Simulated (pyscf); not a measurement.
PySCF, gas phase, ωB97X-D3(BJ)/def2-SVP geometries. MP2 and CC: frozen core, UHF for open shells. ΔMP2 is the change of the MP2 total energy from the triple- to the quadruple-zeta basis.

Q: PBE/def2-TZVP puts the barrier of H₂S + ethylene (H₂C=CH₂) → H₃C–CH₂–SH (addition across a multiple bond or ene-type step; singlet surface; H–S broken, C–S, C–H formed) at 38.2 kcal/mol and the reaction energy at -24.4 kcal/mol, from the separated reactants. What do r²SCAN/def2-TZVP, ωB97M-D3(BJ)/def2-TZVP, CCSD(T)/def2-TZVPP + ΔMP2(QZVPP) give on the same structures?

A: r²SCAN: ΔE‡ = 41.4 kcal/mol, ΔE = -25.5 kcal/mol; ωB97M-D3(BJ): ΔE‡ = 50.8 kcal/mol, ΔE = -23.9 kcal/mol; CCSD(T): ΔE‡ = 49.0 kcal/mol, ΔE = -22.9 kcal/mol. PBE's barrier lies under all of them, by 3.2 to 12.6 kcal/mol. Its reaction energy lies among theirs. Low barriers are usual for a GGA, whose delocalisation error favours stretched bonds. On the product side the descent stops near an eclipsed form of ethanethiol, not in a staggered conformer, 3.6 kcal/mol over the lowest minimum found and 74.6 kcal/mol under the saddle at ωB97X-D3(BJ). At ωB97X-D3(BJ) the barrier from the zero used here is 51.0 kcal/mol. This is the saddle that the search found; another between the same sides may lie lower. The CCSD(T) − MP2 part came from the unnamed code, without density fitting, on the same reference.
